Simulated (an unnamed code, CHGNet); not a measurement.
## 1T (CdI2-type) TiTe₂: properties by level of theory

```
level (code)         lattice parameter a (Å)  c axis length (Å)
-------------------  -----------------------  -----------------
CHGNet-r²SCAN                          3.820              7.440
PBE (unnamed code)                           3.765              6.962
PBEsol (unnamed code)                        3.696              6.446
PBE-D3(BJ) (unnamed code)                    3.698              6.384
r²SCAN (unnamed code)                        3.802              6.904
```

Caveats: for a layered or molecular solid the relaxed cell lies over 5 % above the published volume, where the minimum can be shallow (PBE, r²SCAN); the cell comes from a level without a dispersion term, which matters for the spacing of layers, chains or molecules (PBE, PBEsol, r²SCAN); the structure is still 1T, but its layers lie much further apart than at the first-principles levels (CHGNet-r²SCAN). The unnamed code's density-functional and Hartree–Fock values are scalar-relativistic unless marked +SOC, with PAW data made under PBE.

Computed values are for the static lattice.

The unnamed code is a program for electronic structure.
